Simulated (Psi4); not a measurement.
# BSiH3 (SMILES B[SiH]): UMP3/cc-pVTZ

Aim: the vertical ionisation energy of BSiH3 at UMP3/cc-pVTZ, from 2 runs. 

Program for the calculation: Psi4 1.11.

1 further run of the same task is left out (set aside as unsound or not needed).

### 1 Starting point

The species is BSiH3 (5 atoms), meant as a triplet with charge 0. As SMILES, `B[SiH]`. The coordinates come from a GFN2-xTB relaxation.

Bond lengths: B1–Si2 1.878 Å, B1–H3 1.179 Å, B1–H4 1.176 Å, Si2–H5 1.476 Å. Angles: B1–Si2–H5 134.9°, Si2–B1–H3 120.6°, Si2–B1–H4 121.0°, H3–B1–H4 118.4°.

### 2 A single-point energy at UMP3/cc-pVTZ

input.inp reads:

```
memory 1600 mb

molecule m {
  0 3
  B     -0.206730    -0.708170     0.126670
  Si     0.760780     0.829450    -0.350440
  H     -1.303690    -0.620750     0.549520
  H      0.263590    -1.779740     0.010050
  H      0.486040     2.279200    -0.335800
  symmetry c1
  no_reorient
  no_com
}

set globals {
  basis cc-pVTZ
  reference uhf
  puream true
  e_convergence 1e-09
  d_convergence 1e-08
  scf_type pk
  num_frozen_docc 6
  maxiter 200
  mp_type conv
}

result, w = energy('mp3', return_wfn=True)
```

Command:

```
$ psi4 input.inp input.out -n 1
```

input.out:

```text
[...]
  Running in c1 symmetry.
[...]
  Nuclear repulsion =   36.160537721189336
[...]
  Multiplicity = 3
[...]
  Nalpha       = 12
  Nbeta        = 10
[...]
    Number of basis functions: 106
[...]
   @UHF iter   1:  -315.21794533968063   -7.57085e-01   2.29676e-03 ADIIS/DIIS
[...]
   @UHF iter  14:  -315.28421104127023   -5.11591e-12   4.32923e-09 DIIS
[...]
   @S^2 Observed:                2.011017072E+00
[...]
    Orbital Energies [Eh]
    ---------------------
    Alpha Occupied:
       1A    -68.787569     2A     -7.605522     3A     -6.140618
       4A     -4.250431     5A     -4.250301     6A     -4.240068
       7A     -0.772509     8A     -0.643968     9A     -0.513283
      10A     -0.471893    11A     -0.342000    12A     -0.322882
    Alpha Virtual:
      13A      0.064750    14A      0.137266    15A      0.170257
      16A      0.211717    17A      0.247285    18A      0.248289
      19A      0.264786    20A      0.289010    21A      0.294433
      22A      0.302175    23A      0.334848    24A      0.376834
      25A      0.391383    26A      0.426543    27A      0.441126
[...]
  @UHF Final Energy:  -315.28421104127023
   => Energetics <=
    Nuclear Repulsion Energy =             36.1605377211893355
    One-Electron Energy =                -507.1022415159901584
    Two-Electron Energy =                 155.6574927535305903
    Total Energy =                       -315.2842110412702823
  UHF NO Occupations:
  HONO-2 :   10  A 1.9953212
  HONO-1 :   11  A 1.0000000
[...]
 Multipole Moments:
 ------------------------------------------------------------------------------------
     Multipole            Electronic (a.u.)      Nuclear  (a.u.)        Total (a.u.)
 ------------------------------------------------------------------------------------
 L = 1.  Multiply by 2.5417464519 to convert [e a0] to [Debye]
 Dipole X            :        -17.0945243           17.1269847            0.0324604
 Dipole Y            :        -14.8096832           15.0236251            0.2139418
 Dipole Z            :          7.6255648           -7.6515767           -0.0260119
 Magnitude           :                                                    0.2179481
[...]
	SCS-MP2 Total Energy (a.u.)        :  -315.48001124189250
	SOS-MP2 Total Energy (a.u.)        :  -315.48410584224092
[...]
	SOS-PI-MP2 Total Energy (a.u.)     :  -315.49948236539251
[...]
	MP2 Total Energy (a.u.)            :  -315.47182204119548
[...]
	SCS-MP3 Total Energy (a.u.)        :  -315.48731093469002
[...]
	MP3 Total Energy (a.u.)            :  -315.50102081238560
[...]
```

It took 33 s on 1 thread of Intel Xeon Platinum 8488C (Sapphire Rapids), shared host; peak memory 1.5 GiB.

### 3 The doublet cation at the same level

run.py reads:

```python
import psi4

psi4.set_memory(1600000000)
psi4.set_num_threads(1)
psi4.core.set_output_file('output.dat', False)

m = psi4.geometry("""
1 2
B
Si 1 1.878293
H 1 1.178883 2 120.64458
H 1 1.176037 3 118.37657 2 -179.89555
H 2 1.475626 1 134.89801 4 179.93563
symmetry c1
""")

psi4.set_options({
    'basis': 'cc-pVTZ',
    'reference': 'uhf',
    'puream': True,
    'e_convergence': 1e-09,
    'd_convergence': 1e-08,
    'scf_type': 'pk',
    'num_frozen_docc': 6,
    'maxiter': 200,
    'mp_type': 'conv',
})

e = psi4.energy("mp3", molecule=m)
print(f'total energy {e:.8f} hartree = {e * 27.211386:.5f} eV')
```

Command:

```
$ python run.py
```

output.dat:

```text
[...]
  Running in c1 symmetry.
[...]
  Nuclear repulsion =   36.160538689784410
[...]
  Multiplicity = 2
[...]
  Nalpha       = 11
  Nbeta        = 10
[...]
    Number of basis functions: 106
[...]
   @UHF iter   1:  -314.87205366886201   -4.11193e-01   2.61117e-03 DIIS/ADIIS
[...]
   @UHF iter  21:  -314.97256407439687   -3.97904e-12   5.05918e-09 DIIS
[...]
   @S^2 Observed:                7.864663574E-01
[...]
    Orbital Energies [Eh]
    ---------------------
    Alpha Occupied:
       1A    -69.105230     2A     -7.854444     3A     -6.453630
       4A     -4.565614     5A     -4.554621     6A     -4.552606
       7A     -1.006888     8A     -0.868982     9A     -0.728028
      10A     -0.702334    11A     -0.579696
    Alpha Virtual:
      12A     -0.281999    13A     -0.142924    14A     -0.079013
      15A     -0.025248    16A      0.022528    17A      0.046815
      18A      0.071733    19A      0.073151    20A      0.082072
      21A      0.088105    22A      0.105397    23A      0.132555
      24A      0.170744    25A      0.180823    26A      0.197336
[...]
  @UHF Final Energy:  -314.97256407439687
   => Energetics <=
    Nuclear Repulsion Energy =             36.1605386897844099
    One-Electron Energy =                -500.9955044808006051
    Two-Electron Energy =                 149.8624017166193312
    Total Energy =                       -314.9725640743968711
  UHF NO Occupations:
  HONO-2 :    9  A 1.9991101
  HONO-1 :   10  A 1.9829162
[...]
 Multipole Moments:
 ------------------------------------------------------------------------------------
     Multipole            Electronic (a.u.)      Nuclear  (a.u.)        Total (a.u.)
 ------------------------------------------------------------------------------------
 L = 1.  Multiply by 2.5417464519 to convert [e a0] to [Debye]
 Dipole X            :         -0.0007594            0.0009862            0.0002267
 Dipole Y            :         -1.1219296            0.9380826           -0.1838471
 Dipole Z            :          1.5133890           -0.7822144            0.7311746
 Magnitude           :                                                    0.7539337
[...]
	SCS-MP2 Total Energy (a.u.)        :  -315.15908745718713
	SOS-MP2 Total Energy (a.u.)        :  -315.16523683885089
[...]
	SOS-PI-MP2 Total Energy (a.u.)     :  -315.18005782073192
[...]
	MP2 Total Energy (a.u.)            :  -315.14678869385966
[...]
	SCS-MP3 Total Energy (a.u.)        :  -315.16626018278680
[...]
	MP3 Total Energy (a.u.)            :  -315.17547959625836
[...]
```

The script printed:

```text
total energy -315.17547960 hartree = -8576.36163 eV
```

Run time: 33 s. Hardware: 1 thread of Intel Xeon Platinum 8488C (Sapphire Rapids), shared host; peak memory 1.5 GiB.

### 4 What came out

At UMP3/cc-pVTZ, 6 core orbitals frozen:

| quantity | value |
| --- | --- |
| triplet BSiH3: total energy | -315.50102 Eh |
| triplet BSiH3: HOMO energy (Hartree–Fock orbitals) (highest over α and β) | -8.79 eV |
| triplet BSiH3: LUMO energy (Hartree–Fock orbitals) (lowest over α and β) | 0.51 eV |
| triplet BSiH3: correlation energy (6 core orbitals frozen) | -216.8 mEh |
| triplet BSiH3: ⟨S²⟩ of the reference determinant | 2.011 |
| doublet cation: total energy | -315.17548 Eh |
| doublet cation: HOMO energy (Hartree–Fock orbitals) (highest over α and β) | -15.77 eV |
| doublet cation: LUMO energy (Hartree–Fock orbitals) (lowest over α and β) | -7.67 eV |
| doublet cation: correlation energy (6 core orbitals frozen) | -202.9 mEh |
| doublet cation: ⟨S²⟩ of the reference determinant | 0.786 |
| vertical ionisation energy (to the doublet cation) | 8.858 eV |

**Reading.** The vertical ionisation energy comes to 8.86 eV (204 kcal/mol).
